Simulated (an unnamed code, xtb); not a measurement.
Two isomers of C3H3F3

Structure a is `F/C=C/C(F)F`, a singlet and structure b is `F/C=C\C(F)F`, a singlet. Both are isolated molecules in the gas phase, relaxed with PBE0-D3(BJ)/def2-SVP; the shapes shown needn't be the lowest conformers.

a (Å):

```xyz
9

C    -2.3939    0.8252    0.9960
C    -1.6023   -0.1128    1.5040
C    -0.1245    0.0584    1.5854
F    -3.7064    0.6798    0.9241
F     0.2604    1.2279    1.0240
F     0.4988   -0.9452    0.9244
H    -2.0416    1.7834    0.6042
H    -2.0218   -1.0479    1.8831
H     0.2455    0.0463    2.6272
```

b (Å):

```xyz
9

C    -1.6598    1.0798    0.2973
C    -1.7685   -0.2417    0.2119
C    -1.1024   -1.1894    1.1461
F    -0.9384    1.6809    1.2353
F    -0.2864   -2.0221    0.4571
F    -2.0294   -1.9624    1.7602
H    -2.1434    1.7879   -0.3818
H    -2.3787   -0.6721   -0.5852
H    -0.5070   -0.6769    1.9190
```

Q: Which of the two would you expect CCSD(T)/def2-SVP + ΔMP2/def2-TZVPP electronic energies to favour?

A: Too close to call at this level: CCSD(T)/def2-SVP + ΔMP2/def2-TZVPP gives E(b) − E(a) = −0.38 kcal/mol.

The same difference at several levels:

```
                             level              geometry  E(b) − E(a) (kcal/mol)  departure from the last row (kcal/mol)  job, with rough time for the two
                          GFN2-xTB              GFN2-xTB                     +0.24                                   +0.62                      optimisation
                         HF/STO-3G              GFN2-xTB                     −0.63                                   −0.25              single point, 0.24 s
                r2SCAN-D4/def2-SVP              GFN2-xTB                     −0.27                                   +0.11               single point, 2.6 s
              PBE0-D3(BJ)/def2-SVP  PBE0-D3(BJ)/def2-SVP                     −0.18                                   +0.21                optimisation, 23 s
                       HF/def2-SVP  PBE0-D3(BJ)/def2-SVP                     −0.22                                   +0.16           part of the CCSD(T) run
                      MP2/def2-SVP  PBE0-D3(BJ)/def2-SVP                     −0.27                                   +0.11           part of the CCSD(T) run
                  CCSD(T)/def2-SVP  PBE0-D3(BJ)/def2-SVP                     −0.28                                   +0.10                      single point
CCSD(T)/def2-SVP + ΔMP2/def2-TZVPP  PBE0-D3(BJ)/def2-SVP                     −0.38                                                        single point, 24 s
```

As drawn, both hold the same kinds of bond in the same numbers.

The largest departure from CCSD(T)/def2-SVP + ΔMP2/def2-TZVPP is that of GFN2-xTB, 0.62 kcal/mol. The last row adds to CCSD(T) the change of the MP2 difference between the two basis sets, here −0.10 kcal/mol.

With harmonic frequencies from PBE0-D3(BJ)/def2-SVP (ideal gas, rigid rotor, one conformer each, 298.15 K, 1 atm): the zero-point term adds +0.11 kcal/mol; ΔH is −0.29 and ΔG −0.50 kcal/mol.

The correlated steps freeze 6 core orbitals. Mirror images aren't counted in ΔG. Programs: unnamed code, xtb 6.7.1; the last row on 2 threads of Arm Neoverse V2 on a shared host.
